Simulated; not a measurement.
**Abstraction of H: SiH2(CH3)(OH) + C3H5O2 → SiH2(CH2)(OH) + C3H6O2**

Species: SiH2(CH3)(OH), singlet; C3H5O2 `[CH2]OC(C)=O`, doublet; SiH2(CH2)(OH), doublet; C3H6O2 (methyl acetate) `COC(C)=O`, singlet. A radical takes H: the energy is the difference in strength between two C–H bonds in different surroundings.

Shapes, held fixed at every level: PBE0-D4/def2-TZVP. Flexible molecules stand in one conformer, not always the lowest. Programs: an electronic-structure code. The zero-point and thermal change to 298 K, harmonic and unscaled (PBE0-D4/def2-TZVP), is +3.8 kJ/mol.

| level | kind | ΔH(298 K) (kJ/mol) | less CCSD(T)/CBS estimate |
| --- | --- | --- | --- |
| MP2/def2-TZVPP | perturbation theory | +6.8 | 0.0 |
| HF/def2-SVP | Hartree–Fock | -5.3 | -12.1 |
| HF/def2-TZVPP | Hartree–Fock | -7.0 | -13.8 |
| B3LYP-D4/def2-TZVPP | global hybrid | +12.4 | +5.6 |
| BHLYP-D4/def2-TZVPP | global hybrid | +6.0 | -0.8 |
| CCSD(T)/def2-SVP | coupled cluster or CI | +7.4 | +0.6 |
| CCSD(T)/CBS estimate | coupled cluster or CI | +6.8 | 0.0 |

The highest level, CCSD(T)/CBS estimate, gives ΔH(298 K) = +6.8 kJ/mol; the levels span -7.0 to +12.4. They disagree on the sign: 5 of 7 are positive. The column of differences is taken from that level and isn't an error. No measured value is set beside it here. Open shells run unrestricted. The CBS estimate extrapolates MP2 from def2-TZVPP and def2-QZVPP and adds CCSD(T) − MP2 in the triple-zeta set, cores frozen.

Time and hardware: 20 of the runs behind this (inputs of 8 to 11 atoms) needed 2.5 s to 12 min of wall time each (median 6 s), on 2 to 4 threads of AMD EPYC 7B13 or Arm Neoverse V1 (where recorded). Among them: BHLYP-D4/def2-TZVPP single point (4 runs), 2.5 to 6.5 s each; PBE0-D4/def2-TZVP vibrational analysis (4 runs), 63 s to 2.2 min each. This isn't a like-for-like benchmark. Some hosts were shared, so the times are rough. The program was a development build.
